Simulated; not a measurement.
Born–Oppenheimer molecular dynamics of CH$_{7}$FSi (10 atoms, charge 0, multiplicity 1). It starts at the highest image of a converged band. Of that band: Neighbouring images differ by up to 1.6 eV, so the band resolves the path poorly. A vibrational analysis at the climbing image gives one clearly imaginary mode, 1087i cm⁻¹: a first-order saddle point.

All numbers below come from an electronic-structure code, RKS B3LYP/def2-SVP.

```json
{"ensemble": "NVE (velocity Verlet)", "time step": "0.5 fs", "steps asked": "200", "starting velocities drawn for": "100 K", "seed": "11277"}
```

First frame:

```xyz
10
Properties=species:S:1:pos:R:3
Si -0.251 0.092 0.023
C -0.031 0.010 2.185
H -0.701 -0.020 3.070
H 0.572 -0.907 2.223
H 0.608 0.894 2.306
H 1.255 0.068 0.016
H -0.550 1.390 -0.635
H -0.596 -1.166 -0.690
F -2.074 0.120 0.739
H -1.222 0.071 1.585
```

Q: What does the run give?

A: The run went to its last step.

```json
{"steps done": "200", "time covered": "100 fs", "mean temperature over the second half": "2656 K", "spread of the potential energy over the second half": "13.8 meV per atom", "mean potential energy of the second half above the start": "-264.3 meV per atom"}
```

The conserved energy stayed within 0.08 meV per atom of its start (net change 0.064 meV per atom), so the integration is sound. The kinetic energy rose, since the run started high on the potential surface and went downhill. It ends in pieces (CH4 + FH3Si), so much of that is their flight and rotation, not heat. A run of 0.1 ps of so small a system gives no equilibrium averages. The orbitals stay closed-shell, which can raise the energy where a bond breaks towards radicals; this wasn't checked here.

Q: What happens to the structure?

A: Between its relaxed ends the band would form Si1–F9, C2–H10 and break Si1–C2, F9–H10. These pairs go: Si1–F9 1.96 → 1.78 Å, C2–H10 1.33 → 1.08 Å, Si1–C2 2.17 → 7.05 Å, F9–H10 1.20 → 6.55 Å. In the last frame they stand as after the step (other bonds may differ from the relaxed reactants and products). It ends as CH4 + FH3Si. Pairs count as bonded within 1.25 times the sum of covalent radii (0.12 Å more for H–H). Another seed would give other details.

Q: How do temperature and energy run in time?

A: 
```json
{"time (fs)": "0", "T (K)": "100", "potential energy less start (eV)": "0.000", "conserved less start (meV/atom)": "0.00"}
{"time (fs)": "8", "T (K)": "63", "potential energy less start (eV)": "0.038", "conserved less start (meV/atom)": "0.06"}
{"time (fs)": "16", "T (K)": "248", "potential energy less start (eV)": "-0.153", "conserved less start (meV/atom)": "0.03"}
{"time (fs)": "24", "T (K)": "905", "potential energy less start (eV)": "-0.832", "conserved less start (meV/atom)": "0.03"}
{"time (fs)": "32", "T (K)": "1804", "potential energy less start (eV)": "-1.763", "conserved less start (meV/atom)": "-0.02"}
{"time (fs)": "40", "T (K)": "2279", "potential energy less start (eV)": "-2.253", "conserved less start (meV/atom)": "0.02"}
{"time (fs)": "48", "T (K)": "2718", "potential energy less start (eV)": "-2.707", "conserved less start (meV/atom)": "0.00"}
{"time (fs)": "56", "T (K)": "2520", "potential energy less start (eV)": "-2.502", "conserved less start (meV/atom)": "0.03"}
{"time (fs)": "64", "T (K)": "2670", "potential energy less start (eV)": "-2.658", "conserved less start (meV/atom)": "0.02"}
{"time (fs)": "72", "T (K)": "2801", "potential energy less start (eV)": "-2.793", "conserved less start (meV/atom)": "-0.01"}
{"time (fs)": "80", "T (K)": "2540", "potential energy less start (eV)": "-2.523", "conserved less start (meV/atom)": "0.05"}
{"time (fs)": "88", "T (K)": "2889", "potential energy less start (eV)": "-2.885", "conserved less start (meV/atom)": "-0.02"}
{"time (fs)": "96", "T (K)": "2496", "potential energy less start (eV)": "-2.477", "conserved less start (meV/atom)": "0.03"}
```

Run time: 8.2 min on 1 thread of Arm Neoverse V1, on a shared host, peak memory 0.17 GiB.
